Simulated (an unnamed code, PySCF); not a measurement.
## Data sheet of HO2 (SMILES [O]O, multiplicity 2)

```tsv
quantity	value	level	conditions
dipole moment	2.20 D	B3LYP/def2-TZVPD, PySCF	[1]
dipole moment	2.23 D	PBE/def2-TZVPD, PySCF	[1]
dipole moment	2.20 D	PBE0/def2-TZVPD, PySCF	[2]
mean static polarisability	13.6 bohr³	B3LYP/def2-TZVPD, PySCF	[1]
mean static polarisability	14.1 bohr³	PBE/def2-TZVPD, PySCF	[1]
mean static polarisability	13.2 bohr³	PBE0/def2-TZVPD, PySCF	[2]
atomisation energy	175.4 kcal/mol	CCSD(T)/CBS(cc-pVQZ,cc-pV5Z) + [CCSDT(Q) - CCSD(T)]/cc-pVTZ + [CCSDTQ - CCSDT(Q)]/cc-pVDZ + core + X2C, the unnamed code	[3]
```

[1] gas phase, geometry B3LYP-D3(BJ)/def2-TZVPD. [2] gas phase, geometry PBE0-D3(BJ)/def2-TZVPD. [3] electronic, to ground-state atoms. No spin-orbit coupling.

Read each number with its level of theory.

The unnamed code is an electronic-structure program.
